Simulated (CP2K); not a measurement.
# GFN2-xTB run of BN2H5 (SMILES NBN)

Aim: the vertical electron affinity of BN2H5 at GFN2-xTB, from 2 runs. 

The results are computed with CP2K 2026.2.

4 further runs of the same task are left out: 4 set aside as unsound or not needed.

## Step 1: Starting point

BN2H5 has 8 atoms, charge 0, and is taken as a singlet. SMILES: `NBN`. The shape is that of a PBE0-D4/def2-TZVP optimisation.

Bond lengths: N1–B2 1.408 Å, B2–N3 1.409 Å, N1–H4 1.004 Å, N1–H5 1.003 Å, B2–H6 1.200 Å, N3–H7 1.003 Å, N3–H8 1.004 Å. Angles: N1–B2–N3 122.9°, N1–B2–H6 118.6°, N3–B2–H6 118.5°, B2–N1–H4 124.5°, B2–N1–H5 121.9°, B2–N3–H7 121.9°, B2–N3–H8 124.5°, H4–N1–H5 113.6°, H7–N3–H8 113.6°.

## Step 2: A single-point energy at GFN2-xTB

File molecule.pdb:

```
HETATM    1 N    MOL A   1      -0.971   0.516  -0.581  1.00  0.00           N
HETATM    2 B    MOL A   1       0.194   0.387   0.200  1.00  0.00           B
HETATM    3 N    MOL A   1       0.848  -0.845   0.401  1.00  0.00           N
HETATM    4 H    MOL A   1      -1.427  -0.244  -1.053  1.00  0.00           H
HETATM    5 H    MOL A   1      -1.424   1.401  -0.714  1.00  0.00           H
HETATM    6 H    MOL A   1       0.650   1.369   0.718  1.00  0.00           H
HETATM    7 H    MOL A   1       1.677  -0.920   0.961  1.00  0.00           H
HETATM    8 H    MOL A   1       0.545  -1.720   0.012  1.00  0.00           H
END
```

File qs.inp:

```
&GLOBAL
   PROJECT qs
   RUN_TYPE ENERGY
   PRINT_LEVEL MEDIUM
&END
&FORCE_EVAL
   METHOD QS
   &DFT
      CHARGE 0
      MULTIPLICITY 1
      &QS
         METHOD XTB
         EPS_DEFAULT 1.0E-10
         &XTB
            GFN_TYPE TBLITE
            &TBLITE
               METHOD GFN2
            &END
            CHECK_ATOMIC_CHARGES F
         &END
      &END
      &POISSON
         PERIODIC NONE
         POISSON_SOLVER ANALYTIC
      &END
      &SCF
         SCF_GUESS ATOMIC
         EPS_SCF 1.0E-06
         MAX_SCF 150
         ADDED_MOS 8
         &DIAGONALIZATION
            ALGORITHM STANDARD
         &END
         &MIXING
            METHOD DIRECT_P_MIXING
            ALPHA 0.4
         &END
         &SMEAR ON
            METHOD FERMI_DIRAC
            ELECTRONIC_TEMPERATURE [K] 300
         &END
      &END
      &PRINT
         &MOMENTS
            PERIODIC F
            REFERENCE COM
            MAX_MOMENT 1
         &END
         &MO ON
            ENERGIES T
            OCCUPATION_NUMBERS T
            NDIGITS 6
            &EACH
               QS_SCF 0
            &END
            ADD_LAST NUMERIC
         &END
         &HIRSHFELD OFF
         &END
      &END
   &END
   &SUBSYS
      &CELL
         ABC [angstrom] 13.1 13.1 12
         PERIODIC NONE
      &END
      &TOPOLOGY
         COORD_FILE_NAME molecule.pdb
         COORD_FILE_FORMAT PDB
         CONN_FILE_FORMAT OFF
         &CENTER_COORDINATES
         &END
      &END
   &END
&END
```

Command:

```
$ OMP_NUM_THREADS=1 cp2k.psmp -i qs.inp -o qs.out
```

What it wrote:

```text
CP2K| version string:                                       CP2K version 2026.2
[...]
 GLOBAL| Method name                                                        CP2K
[...]
 GLOBAL| Run type                                                         ENERGY
[...]
                             - Atoms:                                          8
[...]
                             - Spherical basis functions:                     17
[...]
 Number of electrons:                                                         18
[...]
  *** SCF run converged in    13 steps ***
[...]
  Fermi energy:                                                -0.15118673019838
[...]
 TB_DIPOLE| Moment [Debye]         -0.38625684      -0.82377837      -0.43668605
 TB_DIPOLE| Derivative [a.u.]       0.00000000       0.00000000       0.00000000
[...]
 ENERGY| Total FORCE_EVAL ( QS ) energy [hartree]             -9.667852350756748
[...]
```

Wall time 0.92 s (1 thread of Intel Xeon Platinum 8488C (Sapphire Rapids), shared host); peak memory 0.2 GiB.

## Step 3: The doublet anion at the same level

molecule.pdb is that of step 2.

File qs.inp:

```
&GLOBAL
 PROJECT qs
 RUN_TYPE ENERGY
 PRINT_LEVEL MEDIUM
&END GLOBAL

&FORCE_EVAL
 METHOD QUICKSTEP
 &DFT
  CHARGE -1
  MULTIPLICITY 2
  UNRESTRICTED_KOHN_SHAM T
  &QS
   METHOD XTB
   EPS_DEFAULT 1.0E-10
   &XTB
    GFN_TYPE TBLITE
    &TBLITE
     METHOD GFN2
    &END TBLITE
    CHECK_ATOMIC_CHARGES F
   &END XTB
  &END QS
  &POISSON
   PERIODIC NONE
   POISSON_SOLVER ANALYTIC
  &END POISSON
  &SCF
   SCF_GUESS ATOMIC
   EPS_SCF 1.0E-06
   MAX_SCF 150
   ADDED_MOS 8
   &DIAGONALIZATION
    ALGORITHM STANDARD
   &END DIAGONALIZATION
   &MIXING
    METHOD DIRECT_P_MIXING
    ALPHA 0.4
   &END MIXING
   &SMEAR ON
    METHOD FERMI_DIRAC
    ELECTRONIC_TEMPERATURE [K] 300
    FIXED_MAGNETIC_MOMENT 1.0
   &END SMEAR
  &END SCF
  &PRINT
   &MOMENTS
    PERIODIC F
    REFERENCE COM
    MAX_MOMENT 1
   &END MOMENTS
   &MO ON
    ENERGIES T
    OCCUPATION_NUMBERS T
    NDIGITS 6
    &EACH
     QS_SCF 0
    &END EACH
    ADD_LAST NUMERIC
   &END MO
   &HIRSHFELD OFF
   &END HIRSHFELD
  &END PRINT
 &END DFT
 &SUBSYS
  &CELL
   ABC 13.1 13.1 12
   PERIODIC NONE
  &END CELL
  &TOPOLOGY
   COORD_FILE_NAME molecule.pdb
   COORD_FILE_FORMAT PDB
   CONN_FILE_FORMAT OFF
   &CENTER_COORDINATES
   &END CENTER_COORDINATES
  &END TOPOLOGY
 &END SUBSYS
&END FORCE_EVAL
```

Command:

```
$ OMP_NUM_THREADS=1 cp2k.psmp qs.inp > qs.out
```

What it wrote:

```text
CP2K| version string:                                       CP2K version 2026.2
[...]
 GLOBAL| Method name                                                        CP2K
[...]
 GLOBAL| Run type                                                         ENERGY
[...]
                             - Atoms:                                          8
[...]
                             - Spherical basis functions:                     17
[...]
 Number of electrons:                                                         10
[...]
  *** SCF run converged in    12 steps ***
[...]
  Fermi energy:                                                 0.22280984319169
[...]
 TB_DIPOLE| Moment [Debye]         -0.77671576      -1.66616334      -0.88068468
 TB_DIPOLE| Derivative [a.u.]       0.00000000       0.00000000       0.00000000
[...]
 ENERGY| Total FORCE_EVAL ( QS ) energy [hartree]             -9.633161248976327
[...]
```

Wall time 0.94 s (1 thread of Intel Xeon Platinum 8488C (Sapphire Rapids), shared host); peak memory 0.2 GiB.

## Step 4: Results

Level: GFN2-xTB.

| quantity | value |
| --- | --- |
| singlet BN2H5: total energy | -9.66785 Eh |
| singlet BN2H5: dipole moment (from atomic charges alone) | 1.01 D |
| singlet BN2H5: HOMO energy | -9.76 eV |
| singlet BN2H5: LUMO energy | -3.22 eV |
| singlet BN2H5: HOMO–LUMO gap | 6.54 eV |
| doublet anion: total energy | -9.63316 Eh |
| doublet anion: HOMO energy (highest over α and β) | 5.15 eV |
| doublet anion: LUMO energy (lowest over α and β) | 6.04 eV |
| vertical electron affinity (to the doublet anion) | -0.944 eV |

What this shows: The dipole (singlet BN2H5) comes from point charges on the atoms alone, without atomic dipoles, so it is partial. The HOMO (doublet anion) lies at positive energy, 5.15 eV: the electron is unbound at this level or held by a compact basis; values depend on the basis.
